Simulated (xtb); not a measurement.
C$_{3}$H$_{3}$, charge +1, triplet, at a GFN2-xTB geometry of the parent state (a state made from the parent by changing its charge; the spin is typed, not shown lowest); GFN2-xTB (xtb).

Here is a job for xtb.
```
$ xtb mol.xyz --gfn 2 --chrg 1 --uhf 2 --json

# file mol.xyz
6

C      0.00175930    -0.00079138     0.33446282
C      0.00804284    -0.00361788     1.52903105
C     -0.00590540     0.00265640    -1.12268107
H      0.03996787     1.03022063    -1.47944750
H      0.85747672    -0.55120368    -1.48748952
H     -0.92082503    -0.46849982    -1.47793980
```

What the program printed (banner, timings and long lists left out):

```
   ID    Z sym.   atoms
    1    6 C      1-3
    2    1 H      4-6

           -------------------------------------------------
          |                Calculation Setup                |
           -------------------------------------------------

           -------------------------------------------------
          |                 G F N 2 - x T B                 |
           -------------------------------------------------

          ...................................................
          :                      SETUP                      :
          :.................................................:
          :  # basis functions                  15          :
          :  # atomic orbitals                  15          :
          :  # shells                            9          :
          :  # electrons                        14          :
          :  max. iterations                   250          :
          :  Hamiltonian                  GFN2-xTB          :
          :  restarted?                      false          :
          :  GBSA solvation                  false          :
          :  PC potential                    false          :
          :  electronic temp.          300.0000000     K    :
          :  accuracy                    1.0000000          :
          :  -> integral cutoff          0.2500000E+02      :
          :  -> integral neglect         0.1000000E-07      :
          :  -> SCF convergence          0.1000000E-05 Eh   :
          :  -> wf. convergence          0.1000000E-03 e    :
          :  Broyden damping             0.4000000          :
          :  net charge                          1          :
          :  unpaired electrons                  2          :
          ...................................................

 iter      E             dE          RMSdq      gap      omega  full diag
   1     -7.3653785 -0.736538E+01  0.764E+00    6.17       0.0  T
   2     -7.3582595  0.711898E-02  0.456E+00    6.13       1.0  T
   3     -7.2461484  0.112111E+00  0.346E+00    5.73       1.0  T
   4     -7.3680632 -0.121915E+00  0.773E-01    6.07       1.0  T
   5     -7.3732767 -0.521352E-02  0.205E-01    5.99       1.0  T
   6     -7.3737599 -0.483151E-03  0.847E-02    6.00       1.0  T
   7     -7.3737446  0.153130E-04  0.374E-02    6.00       1.1  T
   8     -7.3737617 -0.171058E-04  0.414E-03    6.00       9.9  T
   9     -7.3737615  0.157090E-06  0.375E-03    6.00      10.9  T
  10     -7.3737617 -0.171243E-06  0.193E-04    6.00     212.0  T
  11     -7.3737617  0.463669E-09  0.245E-04    6.00     166.5  T

   *** convergence criteria satisfied after 11 iterations ***

 transition dipole moment (au) for excitation:           7           8
     X       Y       Z
  -0.0640   0.2329   0.0009  total (au/Debye):    0.242   0.614
 dE (eV)             :    0.872
 oscillator strength :  0.17615E-02

         :::::::::::::::::::::::::::::::::::::::::::::::::::::
         ::                     SUMMARY                     ::
         :::::::::::::::::::::::::::::::::::::::::::::::::::::
         :: total energy              -7.185613867263 Eh    ::
         :: gradient norm              0.119835804871 Eh/a0 ::
         :: HOMO-LUMO gap              6.001459254214 eV    ::
         ::.................................................::
         :: SCC energy                -7.373761595178 Eh    ::
         :: -> isotropic ES            0.135804037434 Eh    ::
         :: -> anisotropic ES         -0.021789100228 Eh    ::
         :: -> anisotropic XC          0.008429503337 Eh    ::
         :: -> dispersion             -0.001378076298 Eh    ::
         :: repulsion energy           0.188147727915 Eh    ::
         :: add. restraining           0.000000000000 Eh    ::
         :: total charge               1.000000000000 e     ::
         :::::::::::::::::::::::::::::::::::::::::::::::::::::

           -------------------------------------------------
          |                Property Printout                |
           -------------------------------------------------

    * Orbital Energies and Occupations

         #    Occupation            Energy/Eh            Energy/eV
      -------------------------------------------------------------
         1        2.0000           -0.9316029             -25.3502
         2        2.0000           -0.8992323             -24.4694
         3        2.0000           -0.8060023             -21.9324
         4        2.0000           -0.7869169             -21.4131
         5        2.0000           -0.7869169             -21.4131
         6        1.5000           -0.7204010             -19.6031
         7        1.5000           -0.7204010             -19.6031
         8        1.0000           -0.6883700             -18.7315 (HOMO)
         9                         -0.4678204             -12.7300 (LUMO)
        10                         -0.4678204             -12.7300
        11                         -0.1444767              -3.9314
        12                         -0.0914272              -2.4879
        13                         -0.0306213              -0.8332
        14                         -0.0306213              -0.8332
        15                          0.9221615              25.0933
      -------------------------------------------------------------
                  HL-Gap            0.2205496 Eh            6.0015 eV
             Fermi-level           -0.6492481 Eh          -17.6669 eV

     #   Z          covCN         q      C6AA      α(0)
     1   6 C        1.960     0.139    27.675     8.496
     2   6 C        0.981     0.188    30.728     9.311
     3   6 C        3.753    -0.089    22.262     6.728
     4   1 H        0.925     0.254     0.863     1.453
     5   1 H        0.925     0.254     0.863     1.453
     6   1 H        0.925     0.254     0.863     1.453

 Mol. C6AA /au·bohr⁶  :        334.234595
 Mol. C8AA /au·bohr⁸  :       8653.684985
 Mol. α(0) /au        :         28.892295

Wiberg/Mayer (AO) data.
largest (>0.10) Wiberg bond orders for each atom

 ---------------------------------------------------------------------------
     #   Z sym  total        # sym  WBO       # sym  WBO       # sym  WBO
 ---------------------------------------------------------------------------
     1   6 C    3.737 --     2 C    2.452     3 C    1.186
     2   6 C    2.642 --     1 C    2.452     3 C    0.125
     3   6 C    3.717 --     1 C    1.186     6 H    0.802     5 H    0.802
                             4 H    0.802     2 C    0.125
     4   1 H    0.866 --     3 C    0.802
     5   1 H    0.866 --     3 C    0.802
     6   1 H    0.866 --     3 C    0.802
 ---------------------------------------------------------------------------

Topologies differ in total number of bonds
Writing topology from bond orders to xtbtopo.mol

molecular dipole:
                 x           y           z       tot (Debye)
 q only:       -0.007       0.003      -1.311
   full:       -0.006       0.003      -1.154       2.934
molecular quadrupole (traceless):
                xx          xy          yy          xz          yz          zz
 q only:       -2.879      -0.000      -2.880       0.045      -0.020       5.759
  q+dip:       -4.077      -0.000      -4.077       0.064      -0.029       8.153
   full:       -3.165      -0.000      -3.166       0.050      -0.022       6.331

           -------------------------------------------------
          | TOTAL ENERGY               -7.185613867263 Eh   |
          | GRADIENT NORM               0.119835804871 Eh/α |
          | HOMO-LUMO GAP               6.001459254214 eV   |
           -------------------------------------------------

normal termination of xtb
```
